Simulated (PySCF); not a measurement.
C2H6S, charge -1, doublet, at the geometry of the source list (a state made from the parent by changing its charge; the spin is typed, not shown lowest) (in this run its highest filled SCF level lies above zero, so its values depend strongly on the basis, on diffuse functions most of all); MP2/6-31G (PySCF).

Input for PySCF:
```python
from pyscf import gto, scf, mp

mol = gto.M(
    atom='''
C    -0.796400    0.530100    0.058400
C     0.097000   -0.677100   -0.148800
S     1.717100   -0.490700    0.676100
H    -1.760700    0.360400   -0.415800
H    -0.347600    1.420800   -0.377000
H    -0.954600    0.706700    1.119700
H    -0.337100   -1.569400    0.301600
H     0.279900   -0.866700   -1.206700
H     2.102400    0.586000   -0.007400
''',
    basis='6-31g',
    charge=-1,
    spin=1,
    verbose=4,
)

mf = scf.UHF(mol)
mf.kernel()

pt = mp.MP2(mf)
pt.kernel()
print('E(MP2) = %.10f' % pt.e_tot)
```

Q: Write the output that PySCF gives for this input, abridged.

A: 
```
PySCF version 2.14.0

[INPUT] verbose = 4
[INPUT] num. atoms = 9
[INPUT] num. electrons = 35
[INPUT] charge = -1
[INPUT] spin (= nelec alpha-beta = 2S) = 1
[INPUT] symmetry False subgroup None
[INPUT] Mole.unit = angstrom
[INPUT] Symbol           X                Y                Z      unit          X                Y                Z       unit  Magmom
[INPUT]  1 C     -0.796400000000   0.530100000000   0.058400000000 AA   -1.504977885604   1.001743818632   0.110360005675 Bohr   0.0
[INPUT]  2 C      0.097000000000  -0.677100000000  -0.148800000000 AA    0.183303434083  -1.279533558943  -0.281191247335 Bohr   0.0
[INPUT]  3 S      1.717100000000  -0.490700000000   0.676100000000 AA    3.244848728491  -0.927288609324   1.277643832818 Bohr   0.0
[INPUT]  4 H     -1.760700000000   0.360400000000  -0.415800000000 AA   -3.327240787522   0.681057295293  -0.785748122594 Bohr   0.0
[INPUT]  5 H     -0.347600000000   1.420800000000  -0.377000000000 AA   -0.656868800899   2.684922877782  -0.712426748961 Bohr   0.0
[INPUT]  6 H     -0.954600000000   0.706700000000   1.119700000000 AA   -1.803932558510   1.335469452230   2.115926341675 Bohr   0.0
[INPUT]  7 H     -0.337100000000  -1.569400000000   0.301600000000 AA   -0.637026676591  -2.965736179892   0.569941399169 Bohr   0.0
[INPUT]  8 H      0.279900000000  -0.866700000000  -1.206700000000 AA    0.528934342266  -1.637825632161  -2.280332514513 Bohr   0.0
[INPUT]  9 H      2.102400000000   0.586000000000  -0.007400000000 AA    3.972960204286   1.107379508995  -0.013983973322 Bohr   0.0

nuclear repulsion = 107.673407902493
number of shells = 29
number of NR pGTOs = 114
number of NR cGTOs = 43
basis = 6-31g
ecp = {}

******** <class 'pyscf.scf.uhf.UHF'> ********
method = UHF
initial guess = minao
damping factor = 0
level_shift factor = 0
DIIS = <class 'pyscf.scf.diis.CDIIS'>
diis_start_cycle = 1
diis_space = 8
diis_damp = 0
SCF conv_tol = 1e-09
SCF conv_tol_grad = None
SCF max_cycles = 50
direct_scf = True
direct_scf_tol = 1e-13
number electrons alpha = 18  beta = 17
Set gradient conv threshold to 3.16228e-05
init E= -476.965725906889

cycle= 1 E= -476.462715199146  delta_E= 0.503  |g|= 0.217  |ddm|= 4.91
cycle= 2 E= -476.499603110536  delta_E= -0.0369  |g|= 0.0705  |ddm|= 0.819
cycle= 3 E= -476.50345353336  delta_E= -0.00385  |g|= 0.0193  |ddm|= 0.304
cycle= 4 E= -476.504035463518  delta_E= -0.000582  |g|= 0.00621  |ddm|= 0.17
cycle= 5 E= -476.504179425651  delta_E= -0.000144  |g|= 0.00392  |ddm|= 0.15
cycle= 6 E= -476.504260650113  delta_E= -8.12e-05  |g|= 0.00266  |ddm|= 0.133
cycle= 7 E= -476.504319651149  delta_E= -5.9e-05  |g|= 0.00187  |ddm|= 0.141
cycle= 8 E= -476.504365784168  delta_E= -4.61e-05  |g|= 0.00134  |ddm|= 0.152
cycle= 9 E= -476.504385959774  delta_E= -2.02e-05  |g|= 0.00108  |ddm|= 0.0799
cycle= 10 E= -476.50440601946  delta_E= -2.01e-05  |g|= 0.00085  |ddm|= 0.0989
cycle= 11 E= -476.504423896895  delta_E= -1.79e-05  |g|= 0.000403  |ddm|= 0.147
cycle= 12 E= -476.504427456872  delta_E= -3.56e-06  |g|= 0.000125  |ddm|= 0.0833
cycle= 13 E= -476.504427601407  delta_E= -1.45e-07  |g|= 4.25e-05  |ddm|= 0.0168
cycle= 14 E= -476.504427606874  delta_E= -5.47e-09  |g|= 1.98e-05  |ddm|= 0.00184
cycle= 15 E= -476.504427607843  delta_E= -9.69e-10  |g|= 8.4e-06  |ddm|= 0.000662
Extra cycle  E= -476.504427608003  delta_E= -1.6e-10  |g|= 5.39e-06  |ddm|= 9.89e-05
converged SCF energy = -476.504427608003  <S^2> = 0.75878358  2S+1 = 2.0087644

******** <class 'pyscf.mp.ump2.UMP2'> ********
nocc = (np.int64(18), np.int64(17)), nmo = (43, 43)
E(UMP2) = -476.758594774814  E_corr = -0.254167166810947
E(SCS-UMP2) = -476.761940147648  E_corr = -0.257512539645167
E_corr(same-spin) = -0.0547939159938103
E_corr(oppo-spin) = -0.199373250817137
E(MP2) = -476.7585947748
```
